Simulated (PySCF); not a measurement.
Predicted microwave data (PBE0/pcSseg-1 in PySCF (dipole) on a GFN2-xTB geometry, gas phase) for one isomer of C4H8S:

* Rotational constants: A = 5528, B = 3151, C = 2259 MHz
* Dipole components: |μa| = 0.69 D, |μb| = 1.10 D, |μc| = 0.36 D
* Inertial defect: -28.12 u·Å²
* κ: -0.45

Problem. Which structure is it? (One computed conformer of each.)
A. `[CH2:1]=[CH:2][S:3][CH2:4][CH3:5]` with C1–C2–S3–C4 -3°, C2–S3–C4–C5 -78°
B. `[SH:1][CH:2]1[CH2:3][CH2:4][CH2:5]1` with H–S1–C2–C3 69°, S1–C2–C3–C4 130°, C2–C3–C4–C5 -12°, C3–C4–C5–C2 12°, S1–C2–C5–C4 -132°

Solution. A. It is C=CSCC, an asymmetric top, point group C1. The candidates at the same level (rigid rotor, commonest isotopes):

| SMILES | A (MHz) | B (MHz) | C (MHz) | μa (D) | μb (D) | μc (D) | Δ (u·Å²) | point group | rotor |
| --- | --- | --- | --- | --- | --- | --- | --- | --- | --- |
| SC1CCC1 | 9474 | 2587 | 2253 | 1.36 | 0.82 | 0.84 | -24.42 | – | near-prolate asymmetric top |
| C=CSCC | 5528 | 3151 | 2259 | 0.69 | 1.10 | 0.36 | -28.12 | C1 | asymmetric top |

`SC1CCC1` has A 71 % too high. No structure here is proved a minimum.

Timing: of two timed runs behind this (PBE0/pcSseg-1 NMR shielding; inputs of 13 atoms), the shorter took 12 s of wall time and the longer 17 s, on one thread (processor not recorded).
